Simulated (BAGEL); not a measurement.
**C4H3P (SMILES CC#CC#P): PBE0/cc-pVDZ (density fitting with qzvpp-jkfit)**

Aim: the energy change on altering one bond length of C4H3P at PBE0/cc-pVDZ (density fitting with qzvpp-jkfit), from 2 runs. 

The calculation is run with BAGEL 1.2.2.

6 further runs of the same task are left out: 5 that didn't finish, 1 set aside as unsound or not needed.

**1. The molecule**

C4H3P: 8 atoms, total charge 0, spin state singlet. As SMILES, `CC#CC#P`. The coordinates come from a GFN2-xTB relaxation.

Bond lengths: C1–C2 1.439 Å, C2–C3 1.215 Å, C3–C4 1.338 Å, C4–P5 1.566 Å, C1–H6 1.091 Å, C1–H7 1.091 Å, C1–H8 1.091 Å. Angles: C1–C2–C3 179.6°, C2–C3–C4 179.9°, C3–C4–P5 179.6°, C2–C1–H6 110.1°, C2–C1–H7 110.1°, C2–C1–H8 110.1°, H6–C1–H7 108.8°, H6–C1–H8 108.8°, H7–C1–H8 108.8°.

**2. A single-point energy at PBE0/cc-pVDZ (density fitting with qzvpp-jkfit)**

The input, input.json:

```json
{ "bagel" : [

{
  "title" : "molecule",
  "basis" : "cc-pvdz.json",
  "df_basis" : "qzvpp-jkfit",
  "angstrom" : true,
  "geometry" : [
    { "atom" : "C", "xyz" : [   -0.377780,   -1.029180,    1.116250 ] },
    { "atom" : "C", "xyz" : [   -0.035860,   -0.081530,    0.088730 ] },
    { "atom" : "C", "xyz" : [    0.260920,    0.715600,   -0.778760 ] },
    { "atom" : "C", "xyz" : [    0.584460,    1.594480,   -1.734130 ] },
    { "atom" : "P", "xyz" : [    0.968190,    2.630100,   -2.844120 ] },
    { "atom" : "H", "xyz" : [   -0.596500,   -0.508660,    2.049670 ] },
    { "atom" : "H", "xyz" : [    0.452790,   -1.716800,    1.282950 ] },
    { "atom" : "H", "xyz" : [   -1.256210,   -1.604010,    0.819410 ] }
  ]
},
{
  "title" : "ks",
  "xc_func" : "pbe0"
},
{
  "title" : "print",
  "file" : "orbitals.molden",
  "orbitals" : true
}

]}
```

The basis set cc-pVDZ is read from a file made from the Basis Set Exchange's data (not shown).

Started as:

```console
$ BAGEL_NUM_THREADS=1 BAGEL input.json > input.out
```

Output:

```text
* using 1 threads per process

  ===============================================================
  ===============================================================

  *** Geometry ***

  { "atom" : "C", "xyz" : [     -0.713901,     -1.944868,      2.109407 ] },
  { "atom" : "C", "xyz" : [     -0.067766,     -0.154069,      0.167675 ] },
  { "atom" : "C", "xyz" : [      0.493067,      1.352288,     -1.471643 ] },
  { "atom" : "C", "xyz" : [      1.104469,      3.013131,     -3.277031 ] },
  { "atom" : "P", "xyz" : [      1.829614,      4.970169,     -5.374608 ] },
  { "atom" : "H", "xyz" : [     -1.127222,     -0.961228,      3.873315 ] },
  { "atom" : "H", "xyz" : [      0.855649,     -3.244282,      2.424424 ] },
  { "atom" : "H", "xyz" : [     -2.373893,     -3.031140,      1.548460 ] },

  Number of auxiliary basis functions:      482

  Since a DF basis is specified, we compute 2- and 3-index integrals:
    o Being stored without compression. Storage requirement is 0.031 GB

  Number of basis functions:       89
  Number of electrons      :       42

    * METHOD: MOLECULE                             0.17

  *** Kohn-Sham DFT ***

    * Removing 13263 points whose weight is below 1.00e-10
    * Grid points: 105985

  === Nuclear Repulsion ===
   152.7778588867

       - DIIS with orbital gradients will be used.

  === KS iteration (pbe0 / cc-pvdz.json) ===
      0       -448.91679142          0.09682886           0.34
      1       -309.78898975          0.16288415           0.32
      2       -372.71432272          0.09387803           0.32
      3       -456.34013493          0.12117168           0.37
      4       -471.59983690          0.10764618           0.32
      5       -475.05849755          0.10320036           0.34
      6       -471.60797371          0.11633512           0.34
      7       -460.57552834          0.13184029           0.32
      8       -423.35951410          0.11539848           0.37
      9       -483.41789111          0.10378174           0.33
     10       -484.38388927          0.09813849           0.31
     11       -483.76394294          0.12529273           0.31
     12       -482.43302770          0.13758926           0.36
     13       -466.01358699          0.12136322           0.33
     14       -426.80687658          0.11904712           0.31
     15       -487.08445628          0.07647558           0.31
     16       -492.83762143          0.05472510           0.31
     17       -489.26782583          0.07366089           0.32
     18       -489.71262572          0.07135027           0.36
     19       -486.28269775          0.09421262           0.33
     20       -482.29708443          0.12158483           0.43
     21       -494.95528931          0.01841785           0.31
     22       -494.52454164          0.03142553           0.34
     23       -495.15526447          0.00473978           0.32
     24       -495.16801871          0.00133116           0.31
     25       -495.16868579          0.00076287           0.35
     26       -495.16904326          0.00011851           0.33
     27       -495.16905087          0.00002820           0.33
     28       -495.16905130          0.00001192           0.34
     29       -495.16905121          0.00001565           0.32
     30       -495.16905137          0.00000255           0.35
     31       -495.16905137          0.00000092           0.32
     32       -495.16905137          0.00000024           0.31
     33       -495.16905137          0.00000016           0.35
     34       -495.16905137          0.00000005           0.33
     35       -495.16905137          0.00000002           0.32
     36       -495.16905137          0.00000001           0.36
    * SCF iteration converged.

    * Permanent dipole moment:
           (    0.262294,     0.720818,    -0.783961) a.u.

    * METHOD: KS                                  12.88

    * METHOD: PRINT                                0.01

  ===============================================================
```

Run time: 14 s. Hardware: 1 thread of Intel Xeon 6975P-C (Granite Rapids), shared host; peak memory 0.44 GiB.

**3. The distorted shape at the same level**

The input, input.json:

```json
{ "bagel" : [

{
  "title" : "molecule",
  "basis" : "cc-pvdz.json",
  "df_basis" : "qzvpp-jkfit",
  "angstrom" : true,
  "geometry" : [
    { "atom" : "C", "xyz" : [   -0.492903,   -1.339877,    1.449258 ] },
    { "atom" : "C", "xyz" : [   -0.150983,   -0.392227,    0.421738 ] },
    { "atom" : "C", "xyz" : [    0.145797,    0.404903,   -0.445752 ] },
    { "atom" : "C", "xyz" : [    0.469337,    1.283783,   -1.401122 ] },
    { "atom" : "P", "xyz" : [    0.968190,    2.630100,   -2.844120 ] },
    { "atom" : "H", "xyz" : [   -0.711623,   -0.819357,    2.382678 ] },
    { "atom" : "H", "xyz" : [    0.337667,   -2.027497,    1.615958 ] },
    { "atom" : "H", "xyz" : [   -1.371333,   -1.914707,    1.152418 ] }
  ]
},
{ "title" : "ks", "xc_func" : "pbe0" },
{ "title" : "print", "file" : "orbitals.molden", "orbitals" : true }

]}
```

The basis set cc-pVDZ is read from a file made from the Basis Set Exchange's data (not shown).

Started as:

```console
$ BAGEL_NUM_THREADS=1 BAGEL input.json > input.out
```

Output:

```text
* using 1 threads per process

  ===============================================================
  ===============================================================

  *** Geometry ***

  { "atom" : "C", "xyz" : [     -0.931452,     -2.532001,      2.738701 ] },
  { "atom" : "C", "xyz" : [     -0.285317,     -0.741202,      0.796969 ] },
  { "atom" : "C", "xyz" : [      0.275516,      0.765156,     -0.842349 ] },
  { "atom" : "C", "xyz" : [      0.886918,      2.425998,     -2.647737 ] },
  { "atom" : "P", "xyz" : [      1.829614,      4.970169,     -5.374608 ] },
  { "atom" : "H", "xyz" : [     -1.344773,     -1.548360,      4.502609 ] },
  { "atom" : "H", "xyz" : [      0.638098,     -3.831414,      3.053718 ] },
  { "atom" : "H", "xyz" : [     -2.591444,     -3.618272,      2.177754 ] },

  Number of auxiliary basis functions:      482

  Since a DF basis is specified, we compute 2- and 3-index integrals:
    o Being stored without compression. Storage requirement is 0.031 GB

  Number of basis functions:       89
  Number of electrons      :       42

    * METHOD: MOLECULE                             0.17

  *** Kohn-Sham DFT ***

    * Removing 12897 points whose weight is below 1.00e-10
    * Grid points: 106351

  === Nuclear Repulsion ===
   141.3401208595

       - DIIS with orbital gradients will be used.

  === KS iteration (pbe0 / cc-pvdz.json) ===
      0       -461.26240917          0.11581142           0.36
      1       -417.67906537          0.17009464           0.31
      2       -410.23601964          0.11204549           0.30
      3       -446.90777572          0.11643561           0.39
      4       -492.38365644          0.05591194           0.31
      5       -477.38097650          0.16289906           0.30
      6       -475.84022227          0.16148286           0.30
      7       -474.81072868          0.16368813           0.40
      8       -457.60421335          0.16324220           0.32
      9       -487.81154823          0.06989227           0.30
     10       -407.83400038          0.13233812           0.30
     11       -487.37772865          0.07283014           0.41
     12       -493.47069968          0.03700473           0.32
     13       -493.19367505          0.04834242           0.30
     14       -494.14244475          0.02797887           0.36
     15       -494.79897590          0.01956138           0.33
     16       -495.04710205          0.00459342           0.31
     17       -495.05183343          0.00327098           0.34
     18       -495.05548757          0.00241589           0.39
     19       -495.05787194          0.00143948           0.31
     20       -495.05900597          0.00079795           0.30
     21       -495.05937964          0.00020410           0.36
     22       -495.05940993          0.00003459           0.37
     23       -495.05941057          0.00001154           0.31
     24       -495.05941063          0.00000550           0.30
     25       -495.05941065          0.00000322           0.33
     26       -495.05941065          0.00000161           0.39
     27       -495.05941065          0.00000254           0.32
     28       -495.05941065          0.00000017           0.31
     29       -495.05941065          0.00000006           0.32
     30       -495.05941065          0.00000003           0.39
     31       -495.05941065          0.00000002           0.31
     32       -495.05941065          0.00000001           0.30
    * SCF iteration converged.

    * Permanent dipole moment:
           (    0.366014,     1.002461,    -1.089479) a.u.

    * METHOD: KS                                  11.57

    * METHOD: PRINT                                0.01

  ===============================================================
```

It took 12 s on 1 thread of Intel Xeon 6975P-C (Granite Rapids), shared host; peak memory 0.44 GiB.

**4. Outcome**

Level: PBE0/cc-pVDZ (density fitting with qzvpp-jkfit).

```
                                                         quantity          value
                                        first shape: total energy  -495.16905 Eh
                                       first shape: dipole moment         2.79 D
                                         first shape: HOMO energy       -6.84 eV
                                         first shape: LUMO energy       -1.72 eV
                                       first shape: HOMO–LUMO gap        5.12 eV
                                    distorted shape: total energy  -495.05941 Eh
                                   distorted shape: dipole moment         3.88 D
                                     distorted shape: HOMO energy       -6.09 eV
                                     distorted shape: LUMO energy       -2.87 eV
                                   distorted shape: HOMO–LUMO gap        3.22 eV
energy change with the C4–P5 bond stretched from 1.566 to 2.036 Å       2.983 eV
```

In words: With the C4–P5 bond stretched from 1.566 to 2.036 Å the energy rises by 2.98 eV (69 kcal/mol). The first shape isn't relaxed at this level, so the change isn't measured from a minimum.
